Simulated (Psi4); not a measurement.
# SiNH3F− (SMILES N[SiH-]F) at B97-D/def2-SVPD (density fitting), part 2 of 2

Psi4 1.11.

## (3) A single-point energy at B97-D/def2-SVPD (density fitting, IEF-PCM ethanol)

fh3nsi.xyz reads:

```xyz
6
FH3NSi
N     -0.706270     0.064100    -0.656360
Si    -0.018400    -0.572650     0.864030
F      1.343770    -1.362790     0.175370
H     -1.421390     0.759670    -0.473570
H     -0.032070     0.487510    -1.296370
H      0.834370     0.624160     1.386900
```

job.py reads:

```python
import psi4

psi4.set_memory(1600000000)
psi4.set_num_threads(1)
psi4.set_output_file('output.dat', False)

with open('fh3nsi.xyz') as f:
    atoms = ''.join(f.readlines()[2:])
geom = psi4.geometry('-1 1\n' + atoms + 'symmetry c1')

psi4.set_options({
    'pcm': True,
})
psi4.pcm_helper("""
  Units = Angstrom
  Medium {
    SolverType = IEFPCM
    Solvent = Ethanol
  }
  Cavity {
    Type = GePol
    RadiiSet = UFF
    Scaling = False
    Area = 0.3
    Mode = Implicit
  }
""")

result, w = psi4.energy("b97-d/def2-SVPD", return_wfn=True)
print('E =', round(result, 9))
```

Launch:

```bash
$ python job.py
```

output.dat:

```text
Psi4 1.11 release

  PCM or DDX continuum solvation does not make use of molecular symmetry: further calculations in C1 point group.

   => Loading Basis Set <=

    Name: DEF2-SVPD
    Role: ORBITAL
    Keyword: BASIS

   => B97-D: Empirical Dispersion <=

        s6 =       1.250000
    alpha6 =      20.000000
       sr6 =       1.100000

         ---------------------------------------------------------
                                   SCF
                              RKS Reference
                        1 Threads,   1525 MiB Core
         ---------------------------------------------------------

  ==> Geometry <==

    Molecular point group: c1
    Full point group: C1

    Geometry (in Angstrom), charge = -1, multiplicity = 1:

       Center              X                  Y                   Z               Mass
    ------------   -----------------  -----------------  -----------------  -----------------
         N           -0.932838712757     0.675460810358    -0.936469883945    14.003074004430
         SI          -0.244968712757     0.038710810358     0.583920116055    27.976926534650
         F            1.117201287243    -0.751429189642    -0.104739883945    18.998403162730
         H           -1.647958712757     1.371030810358    -0.753679883945     1.007825032230
         H           -0.258638712757     1.098870810358    -1.576479883945     1.007825032230
         H            0.607801287243     1.235520810358     1.106790116055     1.007825032230

  Running in c1 symmetry.

  Rotational constants: A =      0.65943  B =      0.25543  C =      0.19547 [cm^-1]
  Rotational constants: A =  19769.29810  B =   7657.71799  C =   5859.96680 [MHz]
  Nuclear repulsion =  105.937450292562033

  Charge       = -1
  Multiplicity = 1
  Electrons    = 34
  Nalpha       = 17
  Nbeta        = 17

  ==> Algorithm <==

  SCF Algorithm Type is DF.
  DIIS enabled.
  MOM disabled.
  Fractional occupation disabled.
  Guess Type is SAD.
  Energy threshold   = 1.00e-06
  Density threshold  = 1.00e-06
  Integral threshold = 1.00e-12

  ==> Primary Basis <==

  Basis Set: DEF2-SVPD
    Blend: DEF2-SVPD
    Number of shells: 39
    Number of basis functions: 91
    Number of Cartesian functions: 97
    Spherical Harmonics?: true
    Max angular momentum: 2

  ==> DFT Potential <==

   => LibXC <=

    Version 7.1.2

   => Composite Functional: B97-D <=

    B97-D GGA Exchange-Correlation Functional

    Deriv               =              1
    GGA                 =           TRUE
    Meta                =          FALSE

    Exchange Hybrid     =          FALSE
    MP2 Hybrid          =          FALSE

   => Exchange-Correlation Functionals <=

    1.0000       Becke 97-D

   => LibXC Density Thresholds  <==

    XC_GGA_XC_B97_D:  1.00E-14

   => Molecular Quadrature <=

    Radial Scheme          =       TREUTLER
    Pruning Scheme         =           NONE
    Nuclear Scheme         =       TREUTLER

    Blocking Scheme        =         OCTREE
    BS radius alpha        =              1
    Pruning alpha          =              1
    Radial Points          =             75
    Spherical Points       =            302
    Total Points           =         131450
    Total Blocks           =           1050
    Max Points             =            256
    Max Functions          =             90
    Weights Tolerance      =       1.00E-15

   => Loading Basis Set <=

    Name: (DEF2-SVPD AUX)
    Role: JKFIT
    Keyword: DF_BASIS_SCF

  **PSI4:PCMSOLVER Interface Active**

-----------------------------------------------------------------------
   PCMSolver: An Open Source API for the Polarizable Continuum Model
                   PCMSolver undefined+0c386ac

 Source repository:
 Documentation:
 PCMSolver initialized on: Tuesday, 08 December 2026 09:13 PM
-----------------------------------------------------------------------

~~~~~~~~~~ PCMSolver ~~~~~~~~~~
Using CODATA 2010 set of constants.
Input parsing done API-side
========== Cavity
Atomic radii set:
Cavity type: GePol
Average tesserae area = 0.3 Ang^2
Solvent probe radius = 2.18 Ang
Number of spheres = 6 [initial = 6; added = 0]
Number of finite elements = 408 (2 pruned)
Number of irreducible finite elements = 408
============ Spheres list (in Angstrom)
 Sphere   on   Radius   Alpha       X            Y            Z
-------- ---- -------- ------- -----------  -----------  -----------
   1      N    1.8300   1.00     -0.932839     0.675461     -0.936470
   2      Si    2.1475   1.00     -0.244969     0.038711     0.583920
   3      F    1.6820   1.00     1.117201     -0.751429     -0.104740
   4      H    1.4430   1.00     -1.647959     1.371031     -0.753680
   5      H    1.4430   1.00     -0.258639     1.098871     -1.576480
   6      H    1.4430   1.00     0.607801     1.235521     1.106790
========== Static solver
Solver Type: IEFPCM, isotropic
PCM matrix hermitivitized
============ Medium
Medium initialized from solvent built-in data.
Solvent name:          Ethanol
Static  permittivity = 24.55
Optical permittivity = 1.85
Solvent radius =       2.18 Ang
.... Inside
Green's function type: vacuum
.... Outside
Green's function type: uniform dielectric
Permittivity = 24.55

  ==> Integral Setup <==

  DFHelper Memory: AOs need 0.023 GiB; user supplied 0.806 GiB.
  SCF_SUBTYPE=INCORE selected. In-core MEM_DF algorithm will be used.
  Using in-core AOs.

  ==> MemDFJK: Density-Fitted J/K Matrices <==

    J tasked:                   Yes
    K tasked:                    No
    wK tasked:                   No
    Memory [MiB]:               825
    Algorithm:                 Core
    Schwarz Cutoff:           1E-12
    Mask sparsity (%):       0.1449
    Fitting Condition:        1E-10

   => Auxiliary Basis Set <=

  Basis Set: (DEF2-SVPD AUX)
    Blend: DEF2-UNIVERSAL-JKFIT
    Number of shells: 106
    Number of basis functions: 336
    Number of Cartesian functions: 401
    Spherical Harmonics?: true
    Max angular momentum: 4

  Cached 100.0% of DFT collocation blocks in 0.312 [GiB].

  Minimum eigenvalue in the overlap matrix is 6.3824870531E-04.
  Reciprocal condition number of the overlap matrix is 8.5125591937E-05.
    Using symmetric orthogonalization.

  ==> Pre-Iterations <==

  SCF Guess: Superposition of Atomic Densities via on-the-fly atomic UHF (no occupation information).

   -------------------------
    Irrep   Nso     Nmo
   -------------------------
     A         91      91
   -------------------------
    Total      91      91
   -------------------------

  ==> Iterations <==

                           Total Energy        Delta E     RMS |[F,P]|

   @DF-RKS iter SAD:  -445.10274560596628   -4.45103e+02   0.00000e+00
   @DF-RKS iter   1:  -445.33998123778520   -2.37236e-01   1.06382e-02 DIIS/ADIIS
   @DF-RKS iter   2:  -443.81598122357605    1.52400e+00   2.05001e-02 DIIS/ADIIS
   @DF-RKS iter   3:  -445.76464616000612   -1.94866e+00   1.05710e-03 DIIS/ADIIS
   @DF-RKS iter   4:  -445.76792156044058   -3.27540e-03   8.46867e-04 DIIS/ADIIS
   @DF-RKS iter   5:  -445.77029838907760   -2.37683e-03   3.95452e-04 DIIS/ADIIS
   @DF-RKS iter   6:  -445.77083451336972   -5.36124e-04   7.05703e-05 DIIS
   @DF-RKS iter   7:  -445.77085823018564   -2.37168e-05   1.21651e-05 DIIS
   @DF-RKS iter   8:  -445.77085907470979   -8.44524e-07   2.15179e-06 DIIS
   @DF-RKS iter   9:  -445.77085910114585   -2.64361e-08   3.40537e-07 DIIS
  Energy and wave function converged.

  ==> Post-Iterations <==

   Electrons on quadrature grid:
      Ntotal   =   34.0000253324 ; deviation = 2.533e-05

    Orbital Energies [Eh]
    ---------------------

    Doubly Occupied:

       1A    -65.372412     2A    -24.196951     3A    -13.953665
       4A     -5.063841     5A     -3.487664     6A     -3.484241
       7A     -3.480048     8A     -0.999121     9A     -0.728890
      10A     -0.429621    11A     -0.401773    12A     -0.346187
      13A     -0.332605    14A     -0.312074    15A     -0.270286
      16A     -0.199554    17A     -0.129291

    Virtual:

      18A      0.011016    19A      0.017210    20A      0.049808
      21A      0.072621    22A      0.101890    23A      0.103576
      24A      0.124135    25A      0.131231    26A      0.145595
      27A      0.166781    28A      0.183245    29A      0.196925
      30A      0.208417    31A      0.219610    32A      0.236610
      33A      0.244053    34A      0.252845    35A      0.259028
      36A      0.275432    37A      0.302961    38A      0.339094
      39A      0.371877    40A      0.374914    41A      0.385329
      42A      0.423620    43A      0.429127    44A      0.460874
      45A      0.469904    46A      0.500303    47A      0.520187
      48A      0.554672    49A      0.586238    50A      0.621767
      51A      0.626036    52A      0.643955    53A      0.665835
      54A      0.718096    55A      0.770924    56A      0.801472
      57A      0.838053    58A      0.859273    59A      0.867813
      60A      0.917495    61A      0.924525    62A      0.970845
      63A      1.007973    64A      1.050618    65A      1.080278
      66A      1.344963    67A      1.370475    68A      1.385948
      69A      1.423945    70A      1.500900    71A      1.707789
      72A      1.725885    73A      1.737947    74A      1.766717
      75A      1.861832    76A      1.880851    77A      1.997753
      78A      2.042015    79A      2.083977    80A      2.104259
      81A      2.215990    82A      2.593325    83A      2.632296
      84A      2.749687    85A      3.129680    86A      3.274165
      87A      3.287098    88A      3.307605    89A      3.350426
      90A      3.407119    91A      3.459020

    Final Occupation by Irrep:
              A
    DOCC [    17 ]
    NA   [    17 ]
    NB   [    17 ]

  @DF-RKS Final Energy:  -445.77085910114585

   => Energetics <=

    Nuclear Repulsion Energy =            105.9374502925620334
    One-Electron Energy =                -835.5297045675428080
    Two-Electron Energy =                 323.4753101330018694
    DFT Exchange-Correlation Energy =     -39.5501394573310066
    Empirical Dispersion Energy =          -0.0029277797482823
    VV10 Nonlocal Energy =                  0.0000000000000000
    PCM Polarization Energy =              -0.1008477220876622
    Total Energy =                       -445.7708591011458452

Computation Completed

Properties will be evaluated at   0.000000,   0.000000,   0.000000 [a0]

Properties computed using the SCF density matrix

 Multipole Moments:

 ------------------------------------------------------------------------------------
     Multipole            Electronic (a.u.)      Nuclear  (a.u.)        Total (a.u.)
 ------------------------------------------------------------------------------------

 L = 1.  Multiply by 2.5417464519 to convert [e a0] to [Debye]
 Dipole X            :          2.3737944           -2.2741295            0.0996649
 Dipole Y            :         -3.1891513            4.1814664            0.9923152
 Dipole Z            :         -0.1043475           -1.0326147           -1.1369622
 Magnitude           :                                                    1.5123840

 ------------------------------------------------------------------------------------

	total time  =          4 seconds =       0.07 minutes
```

On the terminal:

```text
E = -445.770859101
```

Run time: 5.1 s. Hardware: 1 thread of INTEL XEON PLATINUM 8581C at 2.30GHz (Emerald Rapids), shared host; peak memory 0.55 GiB.

## (4) Outcome

This closing draws on all 2 parts.

Level: B97-D/def2-SVPD (density fitting).

| quantity | value |
| --- | --- |
| gas phase: total energy | -445.67420 Eh |
| gas phase: HOMO energy | 1.48 eV |
| gas phase: LUMO energy | 4.39 eV |
| gas phase: HOMO–LUMO gap (to an unbound level, set by the basis) | 2.92 eV |
| gas phase: dispersion energy | -7.69 kJ/mol |
| IEF-PCM, ethanol: total energy | -445.77086 Eh |
| IEF-PCM, ethanol: HOMO energy | -3.52 eV |
| IEF-PCM, ethanol: LUMO energy | 0.30 eV |
| IEF-PCM, ethanol: HOMO–LUMO gap (to an unbound level, set by the basis) | 3.82 eV |
| IEF-PCM, ethanol: dispersion energy | -7.69 kJ/mol |
| IEF-PCM, ethanol: solvent term in the energy | -264.8 kJ/mol |
| energy change from gas to solvent at fixed shape | -2.630 eV |

**Reading.** The solvent model (IEF-PCM, ethanol) lowers the energy by 2.63 eV (−254 kJ/mol) at the same shape. It holds the electrostatic part alone, without cavity or dispersion terms. The HOMO (gas phase) lies at positive energy, 1.48 eV, as semi-local functionals often give for anions; only total energies tell whether the electron is bound.
